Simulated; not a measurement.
## Ir3Au: from a trial structure to a relaxed crystal

These are results of DFT PBE, scalar-relativistic, plane waves, PAW, not measurements. Cutoff 420 eV, Γ-centred k mesh, Gaussian smearing, no spin polarisation in the final step.

Ir3Au was placed on the BiF3 (D0_3) structure type (Fm-3m, No. 225), with Au in place of Bi, Ir in place of F, at a guessed volume.

```xyz
4
Lattice="0.0000 3.2239 3.2239 3.2239 0.0000 3.2239 3.2239 3.2239 0.0000" Properties=species:S:1:pos:R:3 pbc="T T T"
Ir    3.2239    3.2239    3.2239
Ir    1.6119    1.6119    1.6119
Ir    4.8358    4.8358    4.8358
Au    0.0000    0.0000    0.0000
```

Cell and atoms relax at zero pressure; the relaxation can't lower the symmetry of the start. After a coarse first stage the cell is made exact in the group found at 0.06 Å.

The zero of energy is the elements' standard structures at the same level; no fitted shifts are applied.

Problem. Describe the relaxed structure.

Solution. It keeps Fm-3m (No. 225). The result has the BiF3 (D0_3) structure. Conventional cell: a = 6.297 Å. Ir on Wyckoff site b (1 atom of the primitive cell) is coordinated by 8 Ir at 2.73 Å and 6 Au at 3.15 Å; Ir on Wyckoff site c (2 atoms of the primitive cell) is coordinated by 4 Au at 2.73 Å, 4 Ir at 2.73 Å and 6 Ir at 3.15 Å; around Au lie 8 Ir at 2.73 Å and 6 Ir at 3.15 Å.

Space group Fm-3m (No. 225). a = 6.297 Å, b = 6.297 Å, c = 6.297 Å, α = 90.00°, β = 90.00°, γ = 90.00°
| atom | site | symmetry | x | y | z |
| --- | --- | --- | --- | --- | --- |
| Ir | 4b | m-3m | 0.5000 | 0.0000 | 0.0000 |
| Ir | 8c | -43m | 0.2500 | 0.7500 | 0.7500 |
| Au | 4a | m-3m | 0.0000 | 0.0000 | 0.0000 |

Problem. What are its volume, energy, density and gap?

Solution. The volume per atom is 15.61 Å³. The density is 20.58 g/cm³, the energy over the elements is 0.65 eV/atom and the gap on the 12×12×12 mesh is 0 eV (a metal).

The final run used a 12×12×12 mesh on its 4-atom cell and 0.10 eV smearing. For metals, differences of a few meV/atom aren't resolved. Spin–orbit coupling is left out. Symmetry constrained the relaxation, so the result can be a saddle point.

Cost: 3 runs of about 1 core-minutes in all, on Arm Neoverse V1 (shared hosts).